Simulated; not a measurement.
# BSiH₅ (singlet): from Hartree-Fock to the top rungs at distance B1–H4 along a hydrogen transfer = 1.194 Å, cc-pVDZ

One table from this session's results is given with a row withheld; the runs are named, their logs left out.

Program: an electronic-structure code, Gaussian basis. Level of theory: cc-pVDZ, core rule «outside noble gas», up to 6 orbitals frozen. These are calculated values, not measurements.

The runs, in order: UHF; CCSD(T) on RHF; CCSD(T) on UHF; BCCD(T) on RHF; CISD; CCSDT(Q) on RHF; CCSDT(Q) on UHF; CASSCF and MRCISD+Q, 2 electrons in 2 orbitals; CASSCF and NEVPT2, 2 electrons in 2 orbitals; CASSCF and MRCISD+Q, 8 electrons in 8 orbitals; CASSCF and NEVPT2, 8 electrons in 8 orbitals.

6 further runs of the same task are left out: 1 for a mislabelled method, 4 that didn't finish, 1 set aside as unsound or not needed.

## The geometry

The geometry derives from fragments relaxed apart (PBE0/def2-TZVP) and kept rigid, so it is no stationary point. A hydrogen atom is moved between rigid fragments.

7 atoms, charge 0, spin multiplicity 1.

Atoms are counted from 1 here; the program's logs count them from 0.

Bond lengths: B1–H2 1.193 Å, B1–H3 1.193 Å, B1–H4 1.193 Å, Si5–H6 1.526 Å, Si5–H7 1.526 Å. Angles: H2–B1–H3 120.0°, H2–B1–H4 120.0°, H3–B1–H4 120.0°, H6–Si5–H7 91.2°.

As a file:

```
B    -2.3232    0.0401    0.0000
H    -2.9200    1.0737    0.0000
H    -2.9200   -0.9935    0.0000
H    -1.1298    0.0401    0.0000
Si    1.0268    0.0401    0.0000
H     1.6390   -0.8342    1.0900
H     1.6390   -0.8342   -1.0900
```

The first run:

in.yaml

```yaml
crystal:
  periodic: [false, false, false]
  atoms:
    - {symbol: B, position_ang: [-2.323226, 0.040114, 0.000000]}
    - {symbol: H, position_ang: [-2.919959, 1.073685, 0.000000]}
    - {symbol: H, position_ang: [-2.919959, -0.993457, 0.000000]}
    - {symbol: H, position_ang: [-1.129760, 0.040114, 0.000000]}
    - {symbol: Si, position_ang: [1.026774, 0.040114, 0.000000]}
    - {symbol: H, position_ang: [1.638955, -0.834170, 1.090012]}
    - {symbol: H, position_ang: [1.638955, -0.834170, -1.090012]}
basis:
  gaussian: {orbitals: cc-pVDZ}
magnetization: {spin_polarized: true, initial_magnetization: 0}
hamiltonian: {xc: hf}
output: {orbitals: {seedname: orbitals}}
```

Command:

```
$ dft run in.yaml --threads 1 --pin off --events-out ev --progress --plain --max-ram 2393MiB
```

Among the steps run: UHF; CCSD(T) on RHF; CCSD(T) on UHF; BCCD(T) on RHF; CISD; CCSDT(Q) on RHF; CCSDT(Q) on UHF; CASSCF and MRCISD+Q, 2 electrons in 2 orbitals; CASSCF and NEVPT2, 2 electrons in 2 orbitals; CASSCF and MRCISD+Q, 8 electrons in 8 orbitals; CASSCF and NEVPT2, 8 electrons in 8 orbitals.

One of the session's tables, all rows but one given; the rest of the session is left out.

| method | from RCCSDT(Q) (kJ/mol) |
| --- | --- |
| RHF | +638.3 |
| UHF | +634.4 |
| RMP2 | +149.3 |
| CISD | +72.0 |
| RCCSD | +15.3 |
| RCCSD(T) | +3.3 |
| BCCD(T) | +3.3 |
| RCCSDT | +0.5 |
| RCCSDT(Q) | 0 |
| CASSCF pair | +592.3 |
| NEVPT2 pair | +145.4 |
| MRCISD pair | +60.3 |
| MRCISD+Q pair | +3.0 |
| CASSCF frontier | +474.2 |
| MRCISD frontier | +42.0 |
| MRCISD+Q frontier | ? |

Q: Estimate the row for MRCISD+Q frontier from the others.

As computed: from RCCSDT(Q) (kJ/mol): +2.2. In the column «from RCCSDT(Q) (kJ/mol)» it lies between RCCSDT (+0.5) and MRCISD+Q pair (+3.0).

Among the levels timed on like hardware and quicker than the yardstick, those that no quicker one beats, quickest first: BCCD(T) (0.93 s, +3.3 kJ/mol); MRCISD+Q pair (1.4 s, +3.0 kJ/mol).

Not comparable, so not listed: CCSD(T) on UHF; CCSDT(Q) on UHF; CASSCF and NEVPT2, 8 electrons in 8 orbitals (they don't share determinant, frozen orbitals or solution with the rows shown, or repeat one).

Limits of these values: Warnings: restricted reference is unstable; spin contamination. Warnings in the runs' records: passed over end.

Timing: 11 timed runs behind this (inputs of 7 atoms) took 0.93 to 74 s of wall time each (median 2.8 s), on one thread of Arm Neoverse V1. For example: BCCD(T)/cc-pVDZ, 0.93 s; CCSD(T)/cc-pVDZ (2 runs), 2.8 to 12 s each; CCSDT(Q)/cc-pVDZ (2 runs), 19 to 74 s each. The times give a sense of scale, and aren't a controlled comparison. The hosts were shared, so the times are rough. The program was a development build.
